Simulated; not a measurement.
Rock-salt MgSe

Computed with Hartree–Fock (PAW).

Numerical settings: plane-wave cutoff 460 eV, 8×8×8 k mesh, Fermi–Dirac smearing 0.01 eV, scalar-relativistic PAW data made under PBE.

Cell: measured lattice: a = b = c = 5.4600 Å, α = β = γ = 90.00°.

| Item | Value |
|---|---|
| band gap | 8.64 eV (on the SCF k mesh) (indirect) |
| smallest direct gap on the k points sampled | 10.13 eV |
| width of the whole s-p valence band | 17.75 eV |

Note: cell and atoms aren't relaxed at this level (pressure 4.3 GPa).

Spin–orbit coupling is not included.

Static lattice: no zero-point or thermal effects.

The program is a code for electronic structure.
